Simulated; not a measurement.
`FC1(F)OC1Cl` + H₂ → `F[C@H]1O[C@@H]1Cl` + H–F at 600 K and 1 bar (hydrogenolysis of a C–F bond).

Isolated molecules relaxed with PBE0-D4/def2-TZVP; ΔE leaves out vibrations. CBS: MP2 limit from def2 TZ/QZ plus the TZ coupled-cluster correction, frozen cores. This one scheme is used for every species.

```tsv
species	CCSD(T)/CBS energy (Eh)	H − E (kJ/mol)	S (J/(mol·K))
`FC1(F)OC1Cl`	-811.18303	133.5	381.9
H₂	-1.17544	43.9	150.8
`F[C@H]1O[C@@H]1Cl`	-711.99375	149.5	359.0
H–F	-100.39570	42.3	194.0
```

H − E and S are ideal-gas, rigid-rotor, harmonic terms from PBE0-D4/def2-TZVP, for one conformer and one mirror image of each species. For small species the MP2-based limit differs from directly extrapolated CCSD(T) by up to some mEh (0.8 for H₂); such offsets cancel only in part. 1 Eh = 2625.50 kJ/mol, R = 8.31446 J/(mol·K).

Task: By hand: ΔE, ΔH, ΔS and ΔG.

Result: ΔE = (-711.99375) + (-100.39570) − (-811.18303) − (-1.17544) = -0.03098 Eh = -81.3 kJ/mol. Δ(H − E) = 149.5 + 42.3 − 133.5 − 43.9 = 14.4, so ΔH = -66.9 kJ/mol. ΔS = 359.0 + 194.0 − 381.9 − 150.8 = 20.3 J/(mol·K). ΔG = -66.9 − 600 × (20.3)/1000 = -79.1 kJ/mol.

Task: By hand: the equilibrium constant, and the temperature at which ΔG would vanish if ΔH and ΔS stayed fixed.

Result: log₁₀ K = −ΔG/(RT ln 10) = 6.9. ΔH and −TΔS have one sign here, so there is no such temperature.

ΔH outweighs TΔS. A doubt of 5 kJ/mol in ΔE shifts log₁₀ K by 0.4 here. Other conformers and mirror images would add mixing entropy, several J/(mol·K) or more a flexible species. These are equilibria of isolated gas molecules and say nothing of rates. Largest T1 diagnostic: 0.012 (customary marks: 0.02 for closed shells, 0.045 for open ones).

Wall-clock times of runs on species here (2 to 7 atoms): PBE0-D4/def2-TZVP relaxation (4 runs), 0.15 to 23 s each; PBE0-D4/def2-TZVP vibrational analysis (4 runs), 0.15 to 95 s each. They ran on 2 to 4 threads of Arm Neoverse V2 or Intel Xeon Platinum 8375C (where recorded). Some hosts were shared, and the program was a development build.
